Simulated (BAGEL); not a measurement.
**singlet [AlNH3]+, step by step**

Wanted: the energy (singlet [AlNH3]+, HF/def2-TZVP), then a single-point energy (doublet AlNH3, NEVPT2(3,3)/def2-TZVP), then the energy (doublet AlNH3, CASPT2(3,3)/def2-TZVP) of AlH3N. 

The calculation is run with BAGEL 1.2.2.

### Step 1. The molecule

[AlNH3]+: 5 atoms, total charge +1, spin state singlet. As SMILES of the parent species, `[NH2][AlH]`. One bond was lengthened or shortened from a relaxed shape. That shape belongs to the parent species and isn't relaxed for this state.

Bond lengths: N1–Al2 1.774 Å, N1–H3 1.007 Å, N1–H4 1.009 Å, Al2–H5 1.363 Å. Angles: N1–Al2–H5 115.7°, Al2–N1–H3 125.4°, Al2–N1–H4 124.3°, H3–N1–H4 110.2°.

### Step 2. A single-point energy at HF/def2-TZVP (density fitting with svp-jkfit) (run 1)

input.json reads:

```json
{ "bagel" : [

{
  "title" : "molecule",
  "basis" : "def2-tzvp.json",
  "df_basis" : "svp-jkfit",
  "angstrom" : true,
  "geometry" : [
    { "atom" : "N", "xyz" : [   -0.213305,   -0.479703,    0.049689 ] },
    { "atom" : "Al", "xyz" : [    0.739895,    1.014997,   -0.004611 ] },
    { "atom" : "H", "xyz" : [    0.051795,   -1.324203,    0.530089 ] },
    { "atom" : "H", "xyz" : [   -1.107005,   -0.601703,   -0.402811 ] },
    { "atom" : "H", "xyz" : [    0.191800,    2.041400,   -0.715400 ] }
  ]
},
{
  "title" : "hf",
  "charge" : 1
},
{
  "title" : "print",
  "file" : "orbitals.molden",
  "orbitals" : true
}

]}
```

The basis set def2-TZVP is read from a file made from the Basis Set Exchange's data (not shown).

On the command line:

```
BAGEL_NUM_THREADS=1 BAGEL input.json > input.out
```

The program printed:

```text
* using 1 threads per process

  ===============================================================
  ===============================================================

  *** Geometry ***

  { "atom" : "N", "xyz" : [     -0.403088,     -0.906507,      0.093899 ] },
  { "atom" : "Al", "xyz" : [      1.398199,      1.918066,     -0.008714 ] },
  { "atom" : "H", "xyz" : [      0.097878,     -2.502381,      1.001723 ] },
  { "atom" : "H", "xyz" : [     -2.091936,     -1.137054,     -0.761202 ] },
  { "atom" : "H", "xyz" : [      0.362449,      3.857687,     -1.351910 ] },

  Number of auxiliary basis functions:      259

  Since a DF basis is specified, we compute 2- and 3-index integrals:
    o Being stored without compression. Storage requirement is 0.015 GB

  Number of basis functions:       86
  Number of electrons      :       23

    * METHOD: MOLECULE                             0.08

  *** RHF ***

  === Nuclear Repulsion ===
    47.1032475746

      * DIIS with orbital gradients will be used.

  === RHF iteration (def2-tzvp.json) ===
      0       -297.66458026          0.02712153           0.01
      1       -297.77481646          0.01919103           0.02
      2       -297.84985912          0.00179991           0.02
      3       -297.85130774          0.00028923           0.02
      4       -297.85135180          0.00006023           0.02
      5       -297.85135386          0.00001942           0.02
      6       -297.85135406          0.00000693           0.02
      7       -297.85135410          0.00000156           0.02
      8       -297.85135410          0.00000101           0.02
      9       -297.85135410          0.00000027           0.02
     10       -297.85135410          0.00000007           0.02
     11       -297.85135410          0.00000002           0.02
     12       -297.85135410          0.00000001           0.02
    * SCF iteration converged.

    * Permanent dipole moment:
           (   -1.378127,    -0.696632,    -0.497488) a.u.

    * METHOD: HF                                   0.29

    * METHOD: PRINT                                0.02

  ===============================================================
```

Run time: 0.52 s. Hardware: 1 thread of Arm Neoverse V1, shared host; peak memory 0.14 GiB.

### Step 3. Doublet neutral AlNH3: a single-point energy at NEVPT2(3,3)/def2-TZVP (density fitting with svp-jkfit) (run 2)

job.json reads:

```json
{ "bagel" : [

{
  "title" : "molecule",
  "basis" : "def2-tzvp.json",
  "df_basis" : "svp-jkfit",
  "angstrom" : "true",
  "geometry" : [
    { "atom" : "N", "xyz" : [      -0.213305,      -0.479703,       0.049689 ] },
    { "atom" : "Al", "xyz" : [       0.739895,       1.014997,      -0.004611 ] },
    { "atom" : "H", "xyz" : [       0.051795,      -1.324203,       0.530089 ] },
    { "atom" : "H", "xyz" : [      -1.107005,      -0.601703,      -0.402811 ] },
    { "atom" : "H", "xyz" : [       0.191800,       2.041400,      -0.715400 ] }
  ]
},

{
  "title" : "hf",
  "charge" : 1
},

{
  "title" : "casscf",
  "nstate" : 1,
  "nact" : 3,
  "nclosed" : 10,
  "nspin" : 1,
  "active" : [10, 12, 15],
  "maxiter" : 200,
  "natocc" : "true"
},

{
  "title" : "nevpt2",
  "nstate" : 1,
  "nact" : 3,
  "nclosed" : 10,
  "nspin" : 1,
  "active" : [10, 12, 15],
  "maxiter" : 200,
  "natocc" : "true",
  "ncore" : 6
},

{
  "title" : "print",
  "file" : "orbitals.molden",
  "orbitals" : "true"
}

]}
```

The basis set def2-TZVP is read from a file made from the Basis Set Exchange's data (not shown).

On the command line:

```
BAGEL_NUM_THREADS=1 BAGEL job.json > job.out
```

The program printed:

```text
* using 1 threads per process

  ===============================================================
  ===============================================================

  *** Geometry ***

  { "atom" : "N", "xyz" : [     -0.403088,     -0.906507,      0.093899 ] },
  { "atom" : "Al", "xyz" : [      1.398199,      1.918066,     -0.008714 ] },
  { "atom" : "H", "xyz" : [      0.097878,     -2.502381,      1.001723 ] },
  { "atom" : "H", "xyz" : [     -2.091936,     -1.137054,     -0.761202 ] },
  { "atom" : "H", "xyz" : [      0.362449,      3.857687,     -1.351910 ] },

  Number of auxiliary basis functions:      259

  Since a DF basis is specified, we compute 2- and 3-index integrals:
    o Being stored without compression. Storage requirement is 0.015 GB

  Number of basis functions:       86
  Number of electrons      :       23

    * METHOD: MOLECULE                             0.08

  *** RHF ***

  === Nuclear Repulsion ===
    47.1032475746

      * DIIS with orbital gradients will be used.

  === RHF iteration (def2-tzvp.json) ===
      0       -297.66458026          0.02712153           0.02
      1       -297.77481646          0.01919103           0.02
      2       -297.84985912          0.00179991           0.02
[... 9 lines of this table left out ...]
     12       -297.85135410          0.00000001           0.02
    * SCF iteration converged.

    * Permanent dipole moment:
           (   -1.378127,    -0.696632,    -0.497488) a.u.

    * METHOD: HF                                   0.30

  ---------------------------
      CASSCF calculation
  ---------------------------

    ==== Active orbitals : =====
         Orbital 10
         Orbital 12
         Orbital 15
    ============================

    * nstate   :      1
    * nclosed  :     10
    * nact     :      3
    * nvirt    :     73
  === CASSCF iteration (def2-tzvp.json) ===

    * Using the second-order algorithm

      0  0      -298.10603730     1.15e-02      0.01

      1  0      -298.12488141     6.39e-04      0.11
[... 25 lines of this table left out ...]
     14  0      -298.13562540     6.48e-09      0.09

    * Second-order optimization converged. *

     guess   0:   closed 1..                  open .1.

  === FCI iteration ===

      0  0      -298.12360430     4.59e-02      0.00
      1  0      -298.13555083     2.30e-03      0.00
      2  0      -298.13562258     5.58e-04      0.00
[... 4 lines of this table left out ...]
      7  0 *    -298.13562540     5.80e-16      0.00

     * ci vector, state   0, <S^2> = 0.7500
       2a.     0.9961022126
       .a2     0.0736835833

    * METHOD: CASSCF                               1.77

    * freezing 6 orbitals

  === DF-NEVPT2 calculation ===

    * 3-index integral transformation done
    * assembly done

      NEVPT2 correlation energy:   -0.2574934878      0.09

          (+0)     -0.2238757576
          (+0)'    -0.0012328713
          (+1)     -0.0035534439
          (+1)'    -0.0000293211
          (+2)     -0.0000169834
          (-1)     -0.0121229612
          (-1)'    -0.0010484538
          (-2)     -0.0156136954

      NEVPT2 total energy:       -298.3931188860

    * METHOD: NEVPT2                               0.13

    * METHOD: PRINT                                0.02

  ===============================================================
```

Wall time 2.4 s (1 thread of Arm Neoverse V1, shared host); peak memory 0.14 GiB.

### Step 4. Doublet neutral AlNH3: the energy at CASPT2(3,3)/def2-TZVP (density fitting with svp-jkfit) (run 3)

calc.json reads:

```json
{ "bagel" : [

{
  "title" : "molecule",
  "basis" : "def2-tzvp.json",
  "df_basis" : "svp-jkfit",
  "angstrom" : true,
  "geometry" : [
    { "atom" : "N", "xyz" : [      -0.213305,      -0.479703,       0.049689 ] },
    { "atom" : "Al", "xyz" : [       0.739895,       1.014997,      -0.004611 ] },
    { "atom" : "H", "xyz" : [       0.051795,      -1.324203,       0.530089 ] },
    { "atom" : "H", "xyz" : [      -1.107005,      -0.601703,      -0.402811 ] },
    { "atom" : "H", "xyz" : [       0.191800,       2.041400,      -0.715400 ] }
  ]
},

{ "title" : "hf", "charge" : 1 },

{ "title" : "casscf", "nstate" : 1, "nact" : 3, "nclosed" : 10, "nspin" : 1, "active" : [10, 12, 15], "maxiter" : 200, "natocc" : true },

{ "title" : "print", "file" : "orbitals.molden", "orbitals" : true },

{ "title" : "smith", "method" : "caspt2", "ms" : true, "xms" : true, "sssr" : true, "shift" : 0.2, "shift_imag" : true, "ncore" : 6 }

]}
```

The basis set def2-TZVP is read from a file made from the Basis Set Exchange's data (not shown).

On the command line:

```
BAGEL_NUM_THREADS=1 BAGEL calc.json > calc.out
```

The program printed:

```text
* using 1 threads per process

  ===============================================================
  ===============================================================

  *** Geometry ***

  { "atom" : "N", "xyz" : [     -0.403088,     -0.906507,      0.093899 ] },
  { "atom" : "Al", "xyz" : [      1.398199,      1.918066,     -0.008714 ] },
  { "atom" : "H", "xyz" : [      0.097878,     -2.502381,      1.001723 ] },
  { "atom" : "H", "xyz" : [     -2.091936,     -1.137054,     -0.761202 ] },
  { "atom" : "H", "xyz" : [      0.362449,      3.857687,     -1.351910 ] },

  Number of auxiliary basis functions:      259

  Since a DF basis is specified, we compute 2- and 3-index integrals:
    o Being stored without compression. Storage requirement is 0.015 GB

  Number of basis functions:       86
  Number of electrons      :       23

    * METHOD: MOLECULE                             0.08

  *** RHF ***

  === Nuclear Repulsion ===
    47.1032475746

      * DIIS with orbital gradients will be used.

[... 6 lines left out ...]
    * SCF iteration converged.
[... 1 line left out ...]
    * Permanent dipole moment:
[... 28 lines left out ...]
    * Second-order optimization converged. *
[... 11 lines left out ...]
     * ci vector, state   0, <S^2> = 0.7500
[... 16 lines left out ...]
    * Zeroth order energy : state  0       -1.0998745816
[... 4 lines left out ...]
       #      aibj      arbs      arbi      airj      risj      airs      arst      rist         Etot      error   time
[... 2 lines left out ...]
       0  -0.22328  -0.01940  -0.01285  -0.00403  -0.00003  -0.00125  -0.00106  -0.00003   -0.2619305  0.0010800   0.05
       1  -0.22335  -0.01945  -0.01288  -0.00411  -0.00003  -0.00130  -0.00110  -0.00003   -0.2622515  0.0002775   0.04
       2  -0.22336  -0.01945  -0.01288  -0.00412  -0.00003  -0.00130  -0.00110  -0.00003   -0.2622722  0.0000584   0.04
       3  -0.22335  -0.01945  -0.01288  -0.00411  -0.00003  -0.00131  -0.00111  -0.00003   -0.2622730  0.0000155   0.04
       4  -0.22335  -0.01945  -0.01288  -0.00411  -0.00003  -0.00131  -0.00111  -0.00003   -0.2622731  0.0000044   0.04
       5  -0.22335  -0.01945  -0.01288  -0.00411  -0.00003  -0.00131  -0.00111  -0.00003   -0.2622731  0.0000011   0.04
       6  -0.22335  -0.01945  -0.01288  -0.00411  -0.00003  -0.00131  -0.00111  -0.00003   -0.2622731  0.0000003   0.04

      ------------------------------------------------------------------------------------------------------------------

    * CASPT2 energy : state  0     -298.3993739689
        w/o shift correction       -298.3978985080
        reference weight              0.9213056573

    * METHOD: SMITH                                0.38

  ===============================================================
```

It took 2.6 s on 1 thread of Arm Neoverse V1, shared host; peak memory 0.14 GiB.

### Step 5. Results

| quantity | value |
| --- | --- |
| run 1, HF/def2-TZVP: total energy | -297.85135 Eh |
| run 1, HF/def2-TZVP: HOMO energy | -16.56 eV |
| run 1, HF/def2-TZVP: LUMO energy | -6.90 eV |
| run 1, HF/def2-TZVP: HOMO–LUMO gap | 9.66 eV |
| doublet neutral AlNH3, run 2: total energy | -298.39312 Eh |
| doublet neutral AlNH3, run 3: total energy | -298.39937 Eh |
